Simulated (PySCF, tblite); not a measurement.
# H11O5+, an ion with solvent molecules as drawn: NMR shifts, interaction energy, spin-spin couplings and core binding energies, part 3 of 4

tblite 0.8.0 and PySCF 2.14.0. Atoms count from 0, parts from 1.

## 6. Counterpoise and decomposition: PBE0-D3(BJ)/def2-SVPD

What the job is given:

```
{"job": {"kind": "inter", "xc": "PBE0", "basis": "def2-SVPD", "disp": "d3bj"}, "charge": 1, "multiplicity": 1, "parts": [{"atoms": "0-3", "charge": 1, "multiplicity": 1}, {"atoms": "4-6", "charge": 0, "multiplicity": 1}, {"atoms": "7-9", "charge": 0, "multiplicity": 1}, {"atoms": "10-12", "charge": 0, "multiplicity": 1}, {"atoms": "13-15", "charge": 0, "multiplicity": 1}]}
O      0.369529    -0.245554    -0.666979
H     -0.564817    -0.549483    -0.778952
H      0.530093     0.477857    -1.279300
H      1.108351    -0.372955     0.519442
O      1.690985    -0.462977     1.392781
H      2.596415    -0.874807     1.249110
H      1.209057    -0.853053     2.181605
O      0.453263    -1.371074     3.449937
H      0.326605    -0.842320     4.243953
H      0.162248    -2.266247     3.648446
O      4.037947    -1.439921     1.071694
H      4.839875    -0.965603     1.312371
H      4.301855    -2.255030     0.634418
O     -2.122745    -1.073107    -0.934756
H     -2.905587    -0.593892    -0.646988
H     -2.416328    -1.732752    -1.570387
```

Method: PBE0-D3(BJ)/def2-SVPD interaction energy, counterpoise and uncorrected, gas phase.

Standard output:

```text
part 1, own basis, geometry of the cluster
coarse grid: 2952 points
cycle   1  E = -76.4552724352  dE =  2.475e-01  |g| = 3.491e-01  |ddm| = 1.482e+00
cycle   2  E = -76.4375156634  dE =  1.776e-02  |g| = 4.850e-01  |ddm| = 4.891e-01
cycle   3  E = -76.4819429560  dE = -4.443e-02  |g| = 3.731e-02  |ddm| = 2.781e-01
cycle   4  E = -76.4822071307  dE = -2.642e-04  |g| = 4.350e-03  |ddm| = 2.378e-02
cycle   5  E = -76.4822105151  dE = -3.384e-06  |g| = 3.172e-04  |ddm| = 2.601e-03
final grid: 27328 points
cycle   6  E = -76.4963037474  dE = -7.735e-06  |g| = 2.854e-03  |ddm| = 1.031e-02
cycle   7  E = -76.4963018629  dE =  1.884e-06  |g| = 4.316e-03  |ddm| = 3.909e-03
cycle   8  E = -76.4963053204  dE = -3.458e-06  |g| = 6.052e-05  |ddm| = 2.311e-03
cycle   9  E = -76.4963053213  dE = -9.032e-10  |g| = 1.470e-05  |ddm| = 5.990e-05
converged SCF energy = -76.4963053213

part 2, own basis, geometry of the cluster
coarse grid: 2328 points
cycle   1  E = -76.2061728484  dE = -7.020e-02  |g| = 5.971e-01  |ddm| = 1.309e+00
cycle   2  E = -76.0927496848  dE =  1.134e-01  |g| = 9.689e-01  |ddm| = 8.656e-01
cycle   3  E = -76.2761538501  dE = -1.834e-01  |g| = 3.061e-02  |ddm| = 5.281e-01
cycle   4  E = -76.2763408308  dE = -1.870e-04  |g| = 4.665e-03  |ddm| = 2.038e-02
cycle   5  E = -76.2763445000  dE = -3.669e-06  |g| = 6.302e-04  |ddm| = 2.538e-03
final grid: 21952 points
cycle   6  E = -76.2905419036  dE = -8.459e-06  |g| = 4.286e-03  |ddm| = 1.145e-02
cycle   7  E = -76.2905373607  dE =  4.543e-06  |g| = 6.516e-03  |ddm| = 5.958e-03
cycle   8  E = -76.2905452488  dE = -7.888e-06  |g| = 8.517e-05  |ddm| = 3.569e-03
cycle   9  E = -76.2905452503  dE = -1.559e-09  |g| = 1.330e-05  |ddm| = 6.199e-05
cycle  10  E = -76.2905452504  dE = -3.912e-11  |g| = 1.594e-06  |ddm| = 9.889e-06
converged SCF energy = -76.2905452504

part 3, own basis, geometry of the cluster
coarse grid: 2328 points
cycle   1  E = -76.2117940290  dE = -2.030e-02  |g| = 6.005e-01  |ddm| = 1.362e+00
cycle   2  E = -76.1142377608  dE =  9.756e-02  |g| = 9.326e-01  |ddm| = 8.559e-01
cycle   3  E = -76.2810138276  dE = -1.668e-01  |g| = 2.892e-02  |ddm| = 5.144e-01
cycle   4  E = -76.2811783360  dE = -1.645e-04  |g| = 4.280e-03  |ddm| = 1.915e-02
cycle   5  E = -76.2811814261  dE = -3.090e-06  |g| = 5.732e-04  |ddm| = 2.395e-03
final grid: 21952 points
cycle   6  E = -76.2955413915  dE = -7.664e-06  |g| = 3.300e-03  |ddm| = 1.236e-02
cycle   7  E = -76.2955391550  dE =  2.236e-06  |g| = 4.804e-03  |ddm| = 4.627e-03
cycle   8  E = -76.2955433741  dE = -4.219e-06  |g| = 5.929e-05  |ddm| = 2.655e-03
cycle   9  E = -76.2955433751  dE = -9.790e-10  |g| = 5.097e-06  |ddm| = 6.273e-05
converged SCF energy = -76.2955433751

part 4, own basis, geometry of the cluster
coarse grid: 2328 points
cycle   1  E = -76.2115099059  dE = -2.028e-02  |g| = 6.005e-01  |ddm| = 1.362e+00
cycle   2  E = -76.1140647106  dE =  9.745e-02  |g| = 9.323e-01  |ddm| = 8.562e-01
cycle   3  E = -76.2807292067  dE = -1.667e-01  |g| = 2.892e-02  |ddm| = 5.145e-01
cycle   4  E = -76.2808937188  dE = -1.645e-04  |g| = 4.278e-03  |ddm| = 1.918e-02
cycle   5  E = -76.2808968056  dE = -3.087e-06  |g| = 5.736e-04  |ddm| = 2.393e-03
final grid: 21952 points
cycle   6  E = -76.2955328201  dE = -7.122e-06  |g| = 3.233e-03  |ddm| = 1.098e-02
cycle   7  E = -76.2955306737  dE =  2.146e-06  |g| = 4.700e-03  |ddm| = 4.462e-03
cycle   8  E = -76.2955347125  dE = -4.039e-06  |g| = 6.242e-05  |ddm| = 2.601e-03
cycle   9  E = -76.2955347134  dE = -9.682e-10  |g| = 9.727e-06  |ddm| = 5.739e-05
converged SCF energy = -76.2955347134

part 5, own basis, geometry of the cluster
coarse grid: 2328 points
cycle   1  E = -76.2116608679  dE = -1.982e-02  |g| = 6.005e-01  |ddm| = 1.363e+00
cycle   2  E = -76.1141244663  dE =  9.754e-02  |g| = 9.325e-01  |ddm| = 8.571e-01
cycle   3  E = -76.2808956247  dE = -1.668e-01  |g| = 2.889e-02  |ddm| = 5.151e-01
cycle   4  E = -76.2810597023  dE = -1.641e-04  |g| = 4.282e-03  |ddm| = 1.917e-02
cycle   5  E = -76.2810627994  dE = -3.097e-06  |g| = 5.749e-04  |ddm| = 2.404e-03
final grid: 21952 points
cycle   6  E = -76.2956032808  dE = -7.261e-06  |g| = 3.227e-03  |ddm| = 1.150e-02
cycle   7  E = -76.2956011387  dE =  2.142e-06  |g| = 4.695e-03  |ddm| = 4.489e-03
cycle   8  E = -76.2956051678  dE = -4.029e-06  |g| = 5.898e-05  |ddm| = 2.599e-03
cycle   9  E = -76.2956051687  dE = -9.035e-10  |g| = 5.619e-06  |ddm| = 5.742e-05
converged SCF energy = -76.2956051687

part 1, own basis, relaxed alone
coarse grid: 2952 points
cycle   1  E = -76.5404649669  dE =  3.628e-01  |g| = 2.906e-01  |ddm| = 1.572e+00
cycle   2  E = -76.5444799605  dE = -4.015e-03  |g| = 2.640e-01  |ddm| = 3.369e-01
cycle   3  E = -76.5560706082  dE = -1.159e-02  |g| = 5.309e-02  |ddm| = 1.681e-01
cycle   4  E = -76.5565511979  dE = -4.806e-04  |g| = 4.287e-03  |ddm| = 2.880e-02
cycle   5  E = -76.5565542323  dE = -3.034e-06  |g| = 1.002e-04  |ddm| = 2.381e-03
final grid: 27328 points
cycle   6  E = -76.5692525392  dE = -1.103e-05  |g| = 1.013e-03  |ddm| = 1.182e-02
cycle   7  E = -76.5692525233  dE =  1.588e-08  |g| = 1.054e-03  |ddm| = 1.210e-03
cycle   8  E = -76.5692527127  dE = -1.894e-07  |g| = 1.198e-04  |ddm| = 6.255e-04
cycle   9  E = -76.5692527152  dE = -2.495e-09  |g| = 1.211e-05  |ddm| = 6.803e-05
cycle  10  E = -76.5692527152  dE = -2.758e-11  |g| = 8.090e-07  |ddm| = 8.158e-06
converged SCF energy = -76.5692527152

part 2, own basis, relaxed alone
coarse grid: 2328 points
cycle   1  E = -76.2117741159  dE = -1.765e-02  |g| = 6.001e-01  |ddm| = 1.365e+00
cycle   2  E = -76.1143714635  dE =  9.740e-02  |g| = 9.322e-01  |ddm| = 8.597e-01
cycle   3  E = -76.2809864001  dE = -1.666e-01  |g| = 2.875e-02  |ddm| = 5.167e-01
cycle   4  E = -76.2811486770  dE = -1.623e-04  |g| = 4.280e-03  |ddm| = 1.914e-02
cycle   5  E = -76.2811517826  dE = -3.106e-06  |g| = 5.767e-04  |ddm| = 2.430e-03
final grid: 21952 points
cycle   6  E = -76.2956798994  dE = -7.580e-06  |g| = 3.593e-03  |ddm| = 1.264e-02
cycle   7  E = -76.2956772217  dE =  2.678e-06  |g| = 5.243e-03  |ddm| = 5.049e-03
cycle   8  E = -76.2956822466  dE = -5.025e-06  |g| = 5.788e-05  |ddm| = 2.907e-03
cycle   9  E = -76.2956822475  dE = -9.592e-10  |g| = 4.921e-06  |ddm| = 6.069e-05
converged SCF energy = -76.2956822475

part 3, own basis, relaxed alone: E = -76.2956822475 (as before)

part 4, own basis, relaxed alone: E = -76.2956822475 (as before)

part 5, own basis, relaxed alone: E = -76.2956822475 (as before)

cluster
final grid: 115136 points
cycle   1  E = -381.8954318164  dE = -2.309e-01  |g| = 2.128e-01  |ddm| = 1.715e+00
cycle   2  E = -381.9028903674  dE = -7.459e-03  |g| = 1.435e-01  |ddm| = 3.792e-01
cycle   3  E = -381.9064582180  dE = -3.568e-03  |g| = 4.940e-02  |ddm| = 1.292e-01
cycle   4  E = -381.9068821348  dE = -4.239e-04  |g| = 7.371e-03  |ddm| = 3.466e-02
cycle   5  E = -381.9068915527  dE = -9.418e-06  |g| = 3.093e-03  |ddm| = 6.805e-03
cycle   6  E = -381.9068931546  dE = -1.602e-06  |g| = 8.383e-04  |ddm| = 2.314e-03
cycle   7  E = -381.9068932816  dE = -1.270e-07  |g| = 1.175e-04  |ddm| = 5.852e-04
cycle   8  E = -381.9068932832  dE = -1.658e-09  |g| = 7.182e-05  |ddm| = 1.139e-04
cycle   9  E = -381.9068932842  dE = -9.209e-10  |g| = 4.305e-06  |ddm| = 4.641e-05
converged SCF energy = -381.9068932842

part 1 in the basis of the cluster
final grid: 115136 points
cycle   1  E = -76.4973814610  dE = -1.082e-03  |g| = 1.973e-03  |ddm| = 5.486e-01
cycle   2  E = -76.4973824860  dE = -1.025e-06  |g| = 7.585e-04  |ddm| = 1.998e-02
cycle   3  E = -76.4973824740  dE =  1.197e-08  |g| = 8.021e-04  |ddm| = 1.130e-03
cycle   4  E = -76.4973825913  dE = -1.172e-07  |g| = 3.650e-05  |ddm| = 5.004e-04
cycle   5  E = -76.4973825915  dE = -2.674e-10  |g| = 2.097e-06  |ddm| = 3.176e-05
converged SCF energy = -76.4973825915

part 2 in the basis of the cluster
final grid: 115136 points
cycle   1  E = -76.2919081740  dE = -1.365e-03  |g| = 2.596e-03  |ddm| = 4.802e-01
cycle   2  E = -76.2919107918  dE = -2.618e-06  |g| = 3.407e-04  |ddm| = 2.518e-02
cycle   3  E = -76.2919108022  dE = -1.038e-08  |g| = 3.411e-04  |ddm| = 2.133e-03
cycle   4  E = -76.2919108222  dE = -2.004e-08  |g| = 9.426e-05  |ddm| = 2.547e-04
cycle   5  E = -76.2919108238  dE = -1.598e-09  |g| = 2.225e-06  |ddm| = 6.923e-05
cycle   6  E = -76.2919108238  dE = -1.293e-12  |g| = 1.708e-07  |ddm| = 1.245e-05
converged SCF energy = -76.2919108238

part 3 in the basis of the cluster
final grid: 115136 points
cycle   1  E = -76.2965596679  dE = -1.017e-03  |g| = 2.434e-03  |ddm| = 4.977e-01
cycle   2  E = -76.2965620761  dE = -2.408e-06  |g| = 7.004e-04  |ddm| = 2.267e-02
cycle   3  E = -76.2965620512  dE =  2.495e-08  |g| = 8.229e-04  |ddm| = 1.803e-03
cycle   4  E = -76.2965621743  dE = -1.231e-07  |g| = 5.951e-05  |ddm| = 4.992e-04
cycle   5  E = -76.2965621749  dE = -6.327e-10  |g| = 1.844e-06  |ddm| = 4.443e-05
converged SCF energy = -76.2965621749

part 4 in the basis of the cluster
final grid: 115136 points
cycle   1  E = -76.2965546714  dE = -1.021e-03  |g| = 2.440e-03  |ddm| = 4.723e-01
cycle   2  E = -76.2965570908  dE = -2.419e-06  |g| = 6.723e-04  |ddm| = 2.091e-02
cycle   3  E = -76.2965570650  dE =  2.579e-08  |g| = 8.017e-04  |ddm| = 1.649e-03
cycle   4  E = -76.2965571819  dE = -1.169e-07  |g| = 5.878e-05  |ddm| = 4.805e-04
cycle   5  E = -76.2965571825  dE = -6.181e-10  |g| = 1.832e-06  |ddm| = 4.221e-05
converged SCF energy = -76.2965571825

part 5 in the basis of the cluster
final grid: 115136 points
cycle   1  E = -76.2964415323  dE = -8.372e-04  |g| = 2.245e-03  |ddm| = 4.216e-01
cycle   2  E = -76.2964435439  dE = -2.012e-06  |g| = 8.509e-04  |ddm| = 2.033e-02
cycle   3  E = -76.2964435442  dE = -3.130e-10  |g| = 8.739e-04  |ddm| = 1.728e-03
cycle   4  E = -76.2964436833  dE = -1.391e-07  |g| = 5.853e-05  |ddm| = 5.378e-04
cycle   5  E = -76.2964436839  dE = -6.114e-10  |g| = 1.562e-06  |ddm| = 4.469e-05
converged SCF energy = -76.2964436839

Interaction energy (kcal/mol)
  counterpoise     -145.122
  uncorrected      -148.468
  dispersion part    -2.027
  deformation        49.162
  binding           -95.959

Decomposition of the uncorrected value (kcal/mol)
  electrostatic    -116.014
  Pauli             121.658
  orbital          -152.085
  dispersion         -2.027

Charge of each part in the cluster: 0.719 0.068 0.091 0.092 0.030
```

Wall time 43 s (1 thread of Intel Xeon Platinum 8488C, shared host); peak memory 0.77 GiB.

Counterpoise interaction energy: -145.1 kcal/mol.

At this geometry H3 has moved to O4 of another part (1.05 Å), so this energy is mostly that of cutting a chemical bond between strained fragments, not an intermolecular interaction.

## 7. J couplings: B3LYP/pcJ-1

Settings changed since step 6:

```diff
@@ -1,2 +1,2 @@
-{"job": {"kind": "inter", "xc": "PBE0", "basis": "def2-SVPD", "disp": "d3bj"}, "charge": 1, "multiplicity": 1, "parts": [{"atoms": "0-3", "charge": 1, "multiplicity": 1}, {"atoms": "4-6", "charge": 0, "multiplicity": 1}, {"atoms": "7-9", "charge": 0, "multiplicity": 1}, {"atoms": "10-12", "charge": 0, "multiplicity": 1}, {"atoms": "13-15", "charge": 0, "multiplicity": 1}]}
+{"job": {"kind": "j", "xc": "B3LYP", "basis": "pcJ-1"}, "charge": 1, "multiplicity": 1, "parts": [{"atoms": "0-3", "charge": 1, "multiplicity": 1}, {"atoms": "4-6", "charge": 0, "multiplicity": 1}, {"atoms": "7-9", "charge": 0, "multiplicity": 1}, {"atoms": "10-12", "charge": 0, "multiplicity": 1}, {"atoms": "13-15", "charge": 0, "multiplicity": 1}]}
 O      0.369529    -0.245554    -0.666979
```

Level: B3LYP/pcJ-1 indirect spin-spin coupling, non-relativistic, gas phase.

Standard output:

```text
coarse grid: 12256 points
cycle   1  E = -382.2477564882  dE =  3.777e-01  |g| = 1.307e+00  |ddm| = 2.280e+00
cycle   2  E = -381.9984661279  dE =  2.493e-01  |g| = 1.794e+00  |ddm| = 1.445e+00
cycle   3  E = -382.5197080095  dE = -5.212e-01  |g| = 8.592e-02  |ddm| = 8.975e-01
cycle   4  E = -382.5203060188  dE = -5.980e-04  |g| = 6.125e-02  |ddm| = 6.388e-02
cycle   5  E = -382.5208747449  dE = -5.687e-04  |g| = 4.859e-03  |ddm| = 2.760e-02
cycle   6  E = -382.5208776833  dE = -2.938e-06  |g| = 1.664e-03  |ddm| = 2.437e-03
final grid: 115136 points
cycle   7  E = -382.5934206458  dE = -2.421e-04  |g| = 4.667e-03  |ddm| = 1.353e-02
cycle   8  E = -382.5934190539  dE =  1.592e-06  |g| = 5.218e-03  |ddm| = 4.294e-03
cycle   9  E = -382.5934232367  dE = -4.183e-06  |g| = 8.174e-04  |ddm| = 2.670e-03
cycle  10  E = -382.5934233257  dE = -8.901e-08  |g| = 2.268e-04  |ddm| = 4.197e-04
cycle  11  E = -382.5934233333  dE = -7.606e-09  |g| = 5.785e-05  |ddm| = 1.264e-04
cycle  12  E = -382.5934233338  dE = -4.966e-10  |g| = 7.515e-06  |ddm| = 2.762e-05
converged SCF energy = -382.5934233338

Indirect spin-spin couplings (Hz)
  i      j    bonds     total        FC       PSO       DSO        SD
  0 O    1 H    1    -98.324   -91.844    -6.376    -0.298     0.194
  0 O    2 H    1    -97.938   -85.626   -11.901    -0.211    -0.200
  0 O    3 H   99     -3.266    -3.710     1.312    -0.735    -0.133
  0 O    4 O   99     25.125    25.585    -0.741     0.011     0.269
  0 O    5 H   99      0.395     0.329     0.009     0.081    -0.024
  0 O    7 O   99      0.397     0.412    -0.015     0.000     0.000
  0 O   10 O   99      0.381     0.395    -0.016     0.001     0.000
  0 O   13 O   99     12.479    12.794    -0.465     0.006     0.144
  0 O   14 H   99     -1.147    -1.148    -0.145     0.208    -0.062
  0 O   15 H   99     -0.862    -0.875    -0.135     0.203    -0.055
  1 H    2 H    2     -6.117    -6.574     6.742    -6.285         -
  1 H    3 H   99      1.178     1.209     1.947    -1.978         -
  1 H    4 O   99     -1.742    -1.782    -0.080     0.166    -0.045
  1 H    5 H   99     -0.273    -0.155     1.694    -1.813         -
  1 H    6 H   99      0.317     0.416     0.471    -0.571         -
  1 H   13 O   99      9.918     9.255     1.313    -0.649         -
  1 H   14 H   99     -0.203    -0.124     1.481    -1.560         -
  1 H   15 H   99     -0.235    -0.157     1.411    -1.489         -
  2 H    3 H   99      0.724     0.858     2.215    -2.348         -
  2 H    4 O   99     -0.677    -0.740    -0.075     0.187    -0.050
  2 H    5 H   99     -0.159    -0.019     1.213    -1.352         -
  2 H    6 H   99     -0.351    -0.174     2.055    -2.232         -
  3 H    4 O    1    -85.951   -83.056    -2.850    -0.481     0.436
  3 H    5 H    2     -1.577    -1.519     4.476    -4.534         -
  3 H    6 H    2     -1.342    -1.308     4.558    -4.592         -
  3 H    8 H   99     -0.229    -0.094     1.474    -1.610         -
  3 H   11 H   99     -0.239    -0.098     1.558    -1.699         -
  4 O    5 H    1   -101.397   -96.135    -5.248    -0.393     0.379
  4 O    6 H    1   -102.136   -96.762    -5.350    -0.393     0.369
  4 O    7 O   99     17.729    18.027    -0.484     0.009     0.177
  4 O    8 H   99     -0.742    -0.761    -0.120     0.182    -0.043
  4 O    9 H   99     -2.085    -2.071    -0.162     0.222    -0.075
  4 O   10 O   99     18.048    18.350    -0.492     0.009     0.181
  4 O   11 H   99     -0.854    -0.876    -0.123     0.188    -0.043
  4 O   12 H   99     -2.004    -1.994    -0.157     0.221    -0.074
  4 O   13 O   99      0.397     0.410    -0.010    -0.001    -0.001
  5 H    6 H    2     -3.154    -3.184     5.228    -5.199         -
  5 H    7 O   99      0.161     0.082     0.035     0.080    -0.037
  5 H    8 H   99     -0.248    -0.090     1.550    -1.708         -
  5 H   10 O   99      7.412     6.844     1.477    -0.700    -0.209
  6 H    7 O   99      7.562     7.001     1.473    -0.700    -0.213
  6 H   10 O   99      0.316     0.231     0.040     0.075    -0.030
  6 H   11 H   99     -0.248    -0.092     1.502    -1.657         -
  6 H   12 H   99     -0.152     0.004     1.359    -1.514         -
  7 O    8 H    1    -95.242   -84.117   -10.860    -0.137    -0.128
  7 O    9 H    1    -95.282   -84.030   -10.971    -0.139    -0.142
  7 O   10 O   99      0.317     0.332    -0.017     0.000     0.002
 10 O   11 H    1    -95.892   -84.789   -10.838    -0.136    -0.129
 10 O   12 H    1    -95.741   -84.524   -10.939    -0.137    -0.140

== part 1 alone, relaxed ==
coarse grid: 2952 points
cycle   1  E = -76.6725909412  dE =  3.733e-01  |g| = 3.731e-01  |ddm| = 1.100e+00
cycle   2  E = -76.6663414213  dE =  6.250e-03  |g| = 4.290e-01  |ddm| = 2.987e-01
cycle   3  E = -76.6940691116  dE = -2.773e-02  |g| = 4.607e-02  |ddm| = 1.704e-01
cycle   4  E = -76.6943996556  dE = -3.305e-04  |g| = 4.203e-03  |ddm| = 1.896e-02
cycle   5  E = -76.6944018208  dE = -2.165e-06  |g| = 2.844e-04  |ddm| = 1.704e-03
final grid: 27328 points
cycle   6  E = -76.7078309812  dE = -4.707e-05  |g| = 2.920e-03  |ddm| = 5.947e-03
cycle   7  E = -76.7078300269  dE =  9.543e-07  |g| = 3.850e-03  |ddm| = 2.459e-03
cycle   8  E = -76.7078322697  dE = -2.243e-06  |g| = 9.142e-05  |ddm| = 1.385e-03
cycle   9  E = -76.7078322703  dE = -5.801e-10  |g| = 1.182e-05  |ddm| = 2.810e-05
converged SCF energy = -76.7078322703

Indirect spin-spin couplings (Hz)
  i      j    bonds     total        FC       PSO       DSO        SD
  0 O    1 H    1   -126.517  -120.464    -6.277    -0.042     0.265
  0 O    2 H    1   -126.514  -120.460    -6.277    -0.042     0.265
  0 O    3 H    1   -126.519  -120.465    -6.277    -0.042     0.265
  1 H    2 H    2     -3.094    -3.094     8.015    -8.275     0.260
  1 H    3 H    2     -3.095    -3.095     8.015    -8.275     0.260
  2 H    3 H    2     -3.093    -3.093     8.015    -8.275     0.260

== part 2 alone, relaxed ==
coarse grid: 2328 points
cycle   1  E = -76.3259608950  dE =  1.318e-02  |g| = 7.132e-01  |ddm| = 9.769e-01
cycle   2  E = -76.2352251210  dE =  9.074e-02  |g| = 1.028e+00  |ddm| = 8.167e-01
cycle   3  E = -76.4127022598  dE = -1.775e-01  |g| = 2.629e-02  |ddm| = 4.964e-01
cycle   4  E = -76.4128094794  dE = -1.072e-04  |g| = 4.480e-03  |ddm| = 1.216e-02
cycle   5  E = -76.4128120755  dE = -2.596e-06  |g| = 3.966e-04  |ddm| = 1.733e-03
final grid: 21952 points
cycle   6  E = -76.4283542799  dE = -4.341e-05  |g| = 1.626e-03  |ddm| = 4.684e-03
cycle   7  E = -76.4283542207  dE =  5.914e-08  |g| = 1.302e-03  |ddm| = 1.051e-03
cycle   8  E = -76.4283544456  dE = -2.249e-07  |g| = 5.609e-04  |ddm| = 7.969e-04
cycle   9  E = -76.4283544923  dE = -4.672e-08  |g| = 6.062e-06  |ddm| = 2.349e-04
cycle  10  E = -76.4283544923  dE = -6.764e-12  |g| = 1.240e-06  |ddm| = 4.225e-06
converged SCF energy = -76.4283544923

Indirect spin-spin couplings (Hz)
  i      j    bonds     total        FC       PSO       DSO        SD
  0 O    1 H    1    -70.332   -56.726   -13.254    -0.065    -0.286
  0 O    2 H    1    -70.331   -56.725   -13.254    -0.065    -0.286
  1 H    2 H    2     -7.380    -9.755     8.753    -7.197     0.820

== part 3 alone, relaxed ==
coarse grid: 2328 points
cycle   1  E = -76.3259608950  dE =  1.318e-02  |g| = 7.132e-01  |ddm| = 9.769e-01
cycle   2  E = -76.2352251210  dE =  9.074e-02  |g| = 1.028e+00  |ddm| = 8.167e-01
cycle   3  E = -76.4127022598  dE = -1.775e-01  |g| = 2.629e-02  |ddm| = 4.964e-01
cycle   4  E = -76.4128094794  dE = -1.072e-04  |g| = 4.480e-03  |ddm| = 1.216e-02
cycle   5  E = -76.4128120755  dE = -2.596e-06  |g| = 3.966e-04  |ddm| = 1.733e-03
final grid: 21952 points
cycle   6  E = -76.4283542799  dE = -4.341e-05  |g| = 1.626e-03  |ddm| = 4.684e-03
cycle   7  E = -76.4283542207  dE =  5.914e-08  |g| = 1.302e-03  |ddm| = 1.051e-03
cycle   8  E = -76.4283544456  dE = -2.249e-07  |g| = 5.609e-04  |ddm| = 7.969e-04
cycle   9  E = -76.4283544923  dE = -4.672e-08  |g| = 6.062e-06  |ddm| = 2.349e-04
cycle  10  E = -76.4283544923  dE = -6.764e-12  |g| = 1.240e-06  |ddm| = 4.225e-06
converged SCF energy = -76.4283544923

Indirect spin-spin couplings (Hz)
  i      j    bonds     total        FC       PSO       DSO        SD
  0 O    1 H    1    -70.316   -56.710   -13.254    -0.065    -0.286
  0 O    2 H    1    -70.315   -56.709   -13.254    -0.065    -0.286
```

Run time: 40 s. Hardware: 1 thread of Intel Xeon Platinum 8488C, shared host; peak memory 0.96 GiB.

A choice of the couplings up to four bonds, sorted by the number of bonds; isotopes 1H, 17O:

```csv
pair,bonds,J (Hz),Fermi contact (Hz)
O4–H6,1,-102.1,-96.8
O4–H5,1,-101.4,-96.1
O0–H1,1,-98.3,-91.8
O0–H2,1,-97.9,-85.6
O10–H11,1,-95.9,-84.8
O10–H12,1,-95.7,-84.5
O7–H9,1,-95.3,-84.0
O7–H8,1,-95.2,-84.1
H3–O4,1,-86.0,-83.1
H1–H2,2,-6.1,-6.6
H5–H6,2,-3.2,-3.2
H3–H5,2,-1.6,-1.5
H3–H6,2,-1.3,-1.3
```

The spin-dipole term was solved for some atoms only; pairs without it lack that part.

Quadrupole couplings from the field gradients of the same density:

```
atom  isotope  eQq/h (MHz)     η
 O10      17O         11.7  0.65
  O7      17O         11.7  0.66
 O13      17O         11.6  0.69
  O0      17O         10.5  0.67
  O4      17O        9.184  0.17
```

(Continued in part 4 of 4.)
